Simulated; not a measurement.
Reaction (substitution at a C–C bond): `CC(=N)CF` + `NC=O` → `O=CNCF` + `CC=N`

Program: an electronic-structure code. Geometries: PBE0-D4/def2-TZVP. ΔE: electronic, gas phase. CCSD(T)/CBS adds triple-zeta CCSD(T) − MP2 to the extrapolated MP2 energy (def2 sets, frozen cores). This one scheme is used for every species. Functionals use def2-TZVPP. B3LYP here is the variant with VWN-RPA as its local correlation; programs differ in this. One conformer a species, not always the lowest.

`CC(=N)CF`:

Z-matrix (Å, degrees):
```
C
C 1 1.495
H 1 1.094 2 110.9
H 1 1.088 2 109.5 3 -120.6
H 1 1.094 2 110.9 3 118.8
N 2 1.263 1 121.1 3 120.3
C 2 1.506 1 114.9 3 -59.6
H 6 1.021 2 110.1 1 -180.0
F 7 1.374 2 111.5 1 180.0
H 7 1.096 2 110.1 1 59.6
H 7 1.096 2 110.1 1 -59.7
```

`NC=O`:

Z-matrix (Å, degrees):
```
N
C 1 1.351
H 1 1.003 2 121.3
H 1 1.006 2 119.3 3 -180.0
O 2 1.206 1 125.0 3 180.0
H 2 1.107 1 112.3 3 -0.0
```

`O=CNCF`:

Z-matrix (Å, degrees):
```
C
F 1 1.384
N 1 1.414 2 111.2
H 1 1.089 2 108.1 3 119.0
H 1 1.091 2 107.0 3 -120.7
C 3 1.365 1 122.5 2 94.4
H 3 1.006 1 118.9 2 -75.0
O 6 1.203 3 125.0 1 6.0
H 6 1.105 3 112.0 1 -175.3
```

`CC=N`:

```xyz
8

C    -0.032   -0.692    0.439
C     0.431    0.463   -0.386
N    -0.256    1.424   -0.832
H     0.511   -0.721    1.389
H    -1.102   -0.635    0.645
H     0.183   -1.634   -0.073
H     1.499    0.469   -0.631
H    -1.235    1.326   -0.550
```

```csv
level,ΔE (kJ/mol),difference from CCSD(T)/CBS
LDA (SPW92),28.4,4.0
BLYP-D4,22.0,-2.4
BHLYP-D4,23.4,-1.0
CAM-B3LYP-D4,23.6,-0.8
ωB97M-V,24.9,0.5
revPBE,21.6,-2.8
B3LYP,21.5,-2.9
r2SCAN0,26.5,2.1
BHLYP,22.2,-2.2
CAM-B3LYP,22.7,-1.7
CCSD/def2-SVP,17.4,-7.0
CCSD(T)/def2-SVP,17.7,-6.7
CCSD/def2-TZVPP,22.0,-2.4
HF/def2-QZVPP,19.2,-5.2
MP2/def2-QZVPP,26.0,1.6
MP2/CBS(def2),27.0,2.6
CCSD(T)/CBS,24.4,0
```

Task: What do rigid-rotor, harmonic-oscillator terms from PBE0-D4/def2-TZVP frequencies (298.15 K, 1 bar) make of the CCSD(T)/CBS value? (An estimate is asked.)

Result: The calculation gave: ΔZPE = +2.2 kJ/mol, ΔH = +25.7 kJ/mol, ΔS = -3 J/(mol·K), ΔG = +26.6 kJ/mol.

Largest T1 diagnostic among the species: 0.016.

Leaving LDA and LC-ωPBE aside and taking each functional with its dispersion term where it has one, the values, not all of them listed here, spread over 6.4 kJ/mol, from BLYP-D4 to B97M-V. LDA lies +4.8 kJ/mol from PBE without D4. At CCSD(T), def2-SVP lies −6.7 kJ/mol from the extrapolated value and def2-TZVPP −2.4 kJ/mol.

CCSD(T)/CBS has its own doubt, a few kJ/mol and more with outer-core shells, so smaller differences from it don't rank the levels.

Wall-clock times of runs on species here (6 to 11 atoms): BLYP-D4/def2-TZVPP single point (4 runs), 0.3 to 2.6 s each; BHLYP-D4/def2-TZVPP single point (4 runs), 0.4 to 3.7 s each; LC-wPBE/def2-TZVPP single point (3 runs), 0.45 to 3.3 s each; B97M-V/def2-TZVPP single point (4 runs), 0.85 to 12 s each; PBE0-D4/def2-TZVP relaxation (4 runs), 1.9 to 81 s each; PBE0-D4/def2-TZVP vibrational analysis (4 runs), 7 s to 3.1 min each. They ran on 2 to 4 threads of various AMD EPYC and Arm Neoverse processors (where recorded). Some hosts were shared, and the program was a development build.
